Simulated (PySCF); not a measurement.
# SiHClO (SMILES O[Si]Cl) at CISD/STO-3G

Aim: the vertical singlet–triplet gap of SiHClO at CISD/STO-3G, from 2 runs. 

The calculation is run with PySCF 2.14.0.

31 further runs of the same task are left out: 14 that didn't finish, 17 set aside as unsound or not needed.

### Step 1. The system as given

SiHClO: 4 atoms, total charge 0, spin state singlet. SMILES: `O[Si]Cl`. The shape is that of a PBE0-D4/def2-TZVP optimisation.

Bond lengths: O1–Si2 1.637 Å, Si2–Cl3 2.110 Å, O1–H4 0.963 Å. Angles: O1–Si2–Cl3 101.3°, Si2–O1–H4 120.4°.

### Step 2. A single-point energy at CISD/STO-3G

input.xyz

```xyz
4

O     -0.911800     0.450200    -0.308700
Si    -0.434200    -0.789700     0.647000
Cl     1.662300    -0.701000     0.421400
H     -0.260800     0.980400    -0.780000
```

input.py

```python
from pyscf import gto, scf, ci

system = gto.Mole()
system.atom = 'input.xyz'
system.basis = 'sto-3g'
system.verbose = 3
system.max_memory = 1860
system.spin = 0
system.build()

myscf = scf.RHF(system)
myscf.conv_tol = 1e-10
myscf.kernel()
if not myscf.converged:
    myscf = myscf.newton().run(myscf.mo_coeff, myscf.mo_occ)

cisd = ci.CISD(myscf, frozen=11)
cisd.kernel()
etot = cisd.e_tot
print(f'total energy: {etot:.8f} hartree')
```

Command:

```console
$ OMP_NUM_THREADS=1 python input.py
```

Output:

```text
converged SCF energy = -814.656436858696
E(RCISD) = -814.7469119559196  E_corr = -0.09047509722317137
total energy: -814.74691196 hartree
```

Wall time 0.6 s (1 thread of Intel Xeon Platinum 8488C (Sapphire Rapids), shared host); peak memory 0.1 GiB.

### Step 3. The triplet, same level

job.py

```python
from pyscf import gto, ci

system = gto.Mole()
system.atom = '''
O       -0.911800       0.450200      -0.308700
Si      -0.434200      -0.789700       0.647000
Cl       1.662300      -0.701000       0.421400
H       -0.260800       0.980400      -0.780000
'''
system.spin = 2
system.charge = 0
system.basis = 'sto-3g'
system.max_memory = 1860
system.verbose = 3
system.build()

mf = system.UHF()
mf.conv_tol = 1e-10
mf.kernel()
if not mf.converged:
    mf = mf.newton().run(mf.mo_coeff, mf.mo_occ)

cisd = ci.CISD(mf, frozen=11)
cisd.kernel()
e_final = cisd.e_tot
print('E(%s) = %.9f' % ('CISD', e_final))
```

Command:

```console
$ OMP_NUM_THREADS=1 python job.py
```

Output:

```text
WARN: HOMO 0.0733278860526963 >= LUMO -0.262276598987772

converged SCF energy = -814.547558888584  <S^2> = 2.0011593  2S+1 = 3.0007727
E(UCISD) = -814.6147920482055  E_corr = -0.06723315962160253
E(CISD) = -814.614792048
```

Wall time 0.76 s (1 thread of Intel Xeon Platinum 8488C (Sapphire Rapids), shared host); peak memory 0.12 GiB.

### Step 4. What came out

At CISD/STO-3G, 11 core orbitals frozen:

```
                                                           quantity          value
                                              singlet: total energy  -814.74691 Eh
                      singlet: dipole moment (Hartree–Fock density)         2.25 D
                       singlet: HOMO energy (Hartree–Fock orbitals)       -7.74 eV
                       singlet: LUMO energy (Hartree–Fock orbitals)        5.61 eV
                     singlet: HOMO–LUMO gap (Hartree–Fock orbitals)       13.35 eV
              singlet: correlation energy (11 core orbitals frozen)      -90.5 mEh
                                              triplet: total energy  -814.61479 Eh
                      triplet: dipole moment (Hartree–Fock density)         2.97 D
triplet: HOMO energy (Hartree–Fock orbitals) (highest over α and β)       -4.91 eV
 triplet: LUMO energy (Hartree–Fock orbitals) (lowest over α and β)        2.65 eV
              triplet: correlation energy (11 core orbitals frozen)      -67.2 mEh
                         triplet: ⟨S²⟩ of the reference determinant          2.001
                   vertical energy of the triplet above the singlet       3.595 eV
```

In words: At this shape the triplet lies 3.60 eV (83 kcal/mol) above the singlet. In a minimal basis such a difference can be off by several eV, whatever the method.
